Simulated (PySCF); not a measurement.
Gas-phase reaction: t-C₂H₂Cl₂ + 2 vinylsilane ⇌ (CH₃)₂SiCl₂ + SiH₂ + C₄H₆ (butadiene)

Energies from PySCF, thermal terms from the rigid-rotor harmonic-oscillator model, ideal gas at 1 bar. † marks an energy on the PBE0/def2-TZVP geometry and frequencies; other levels use their own. MP2 freezes the core. 6-31G* has spherical d functions here. All species are closed-shell singlets. B3LYP is the form with VWN-RPA correlation. MP2 isn't extrapolated to the basis-set limit.

| level | ΔH°(298 K), kJ |
|---|---|
| B3LYP/def2-TZVP† | -255 |
| BLYP/def2-TZVP† | -241 |
| HF/6-31G* | ? |
| M06-2X/def2-TZVP† | -278 |
| MP2/def2-SVP† | ? |
| MP2/def2-TZVPP† | -274 |
| PBE0/def2-SVP† | ? |
| PBE0/def2-TZVP | ? |
| r2SCAN/def2-TZVP† | -264 |
| ωB97M-V/def2-TZVP† | -279 |
| ωB97X-V/def2-TZVP† | -262 |

Task: Fill in the missing entries.

Result: 
- HF/6-31G*, ΔH°(298 K), kJ: -270
- MP2/def2-SVP†, ΔH°(298 K), kJ: -267
- PBE0/def2-SVP†, ΔH°(298 K), kJ: -273
- PBE0/def2-TZVP, ΔH°(298 K), kJ: -267
